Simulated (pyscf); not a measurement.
Insertion: O=Ru(=O)=O [singlet] + hydrogen fluoride (HF) → O=RuH(=O)(=O)–F

Gas phase, singlet surface, charge 0. Bonds broken: F5–H6. Bonds formed: Ru2–F5, Ru2–H6. Single points on ωB97X-D3(BJ)/def2-SVP structures (PySCF, gas phase).

Transition state (Å):

```xyz
6

O      1.3711     1.3823    -0.2746
Ru     0.0950     0.4478     0.2054
O     -0.4232     1.0465     1.6684
O     -1.2477     0.2518    -0.7384
F      0.9434    -1.1463    -0.7012
H      0.6140    -0.9751     0.7458
```

One imaginary mode, 1015i cm⁻¹; descent along it reached the two sides named.

| bond | change | reactant side (Å) | saddle | product side |
|---|---|---|---|---|
| F5–H6 | breaks | 0.933 | 1.494 | 2.034 |
| Ru2–F5 | forms | 3.2 | 2.021 | 1.907 |
| Ru2–H6 | forms | 3.0 | 1.608 | 1.589 |

Electronic energies relative to the separated reactants (kcal/mol):

```tsv
level	barrier	reaction energy	reverse barrier
ωB97X-D3(BJ)/def2-TZVP	54.8	+48.9	6.0
PBE/def2-TZVP	30.1	+24.3	5.7
r²SCAN/def2-TZVP	32.1	+24.6	7.4
B3LYP-D3(BJ)/def2-TZVP	46.3	+40.2	6.1
PBE0-D3(BJ)/def2-TZVP	46.3	+40.3	6.0
M06-2X/def2-TZVP	60.7	+56.0	4.8
ωB97M-D3(BJ)/def2-TZVP	56.9	+51.6	5.3
```

With ωB97M-D3(BJ)/def2-TZVP energies and thermal terms (ideal gas, 1 atm, RRHO with modes under 100 cm⁻¹ raised to 100, one conformer, R ln 2 for chiral ones without a mode under 150 cm⁻¹), in kcal/mol:

```json
[
 {"T (K)": "298", "ΔH‡": "55.5", "ΔG‡": "65.4", "ΔH": "+51.7", "ΔG": "+61.8"},
 {"T (K)": "600", "ΔH‡": "55.3", "ΔG‡": "75.6", "ΔH": "+51.7", "ΔG": "+72.1"},
 {"T (K)": "900", "ΔH‡": "55.6", "ΔG‡": "85.7", "ΔH": "+52.4", "ΔG": "+82.1"},
 {"T (K)": "1200", "ΔH‡": "56.0", "ΔG‡": "95.6", "ΔH": "+53.4", "ΔG": "+91.8"}
]
```

O=RuH(=O)(=O)–F lies 79.8 kcal/mol over its isomer O=Ru(=O)(OH)–F [singlet] (electronic energy, ωB97M-D3(BJ)/def2-TZVP). This is the saddle that the search found; another between the same sides may lie lower. Elements past Kr carry the def2 core potentials, without spin-orbit coupling.
